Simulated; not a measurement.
The gradient vanishes at this geometry of H2Si.

```xyz
3

Si     0.0041     0.7113     0.0251
H     -1.0917    -0.3496    -0.0077
H      1.0876    -0.3617    -0.0175
```
Charge 0, spin multiplicity 1.

A frequency calculation with PBE0/def2-TZVP, unrestricted follows. What does it show?

Minimum. Harmonic wavenumbers (cm⁻¹): 1010, 2048, 2052. No other multiplicity that converged ends lower. At this point <S²> = 0.00.
